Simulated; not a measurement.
Input for the program: R-B3LYP/def2-TZVPPD on ClH3S (a complex), monomers drawn apart or pushed together. Files ending in .json are basis or fitting sets from the Basis Set Exchange.

Input:
```yaml
crystal:
  periodic: [false, false, false]
  atoms:
    - {symbol: Cl, position_ang: [0.55359150, 0.18615865, -0.62661449]}
    - {symbol: H, position_ang: [0.47257478, 0.34888677, 0.66053861]}
    - {symbol: S, position_ang: [0.29867784, 0.41715669, 2.80133866]}
    - {symbol: H, position_ang: [-0.83249041, -0.30714179, 2.77850618]}
    - {symbol: H, position_ang: [1.06869549, -0.67426378, 2.94468427]}
basis:
  gaussian:
    orbitals: def2-TZVPPD.json
hamiltonian:
  xc: {name: B3LYP}
scf: {lower_state_search: off}
```

Problem. What total energy does the run end on?

Solution. -860.2688 hartree.
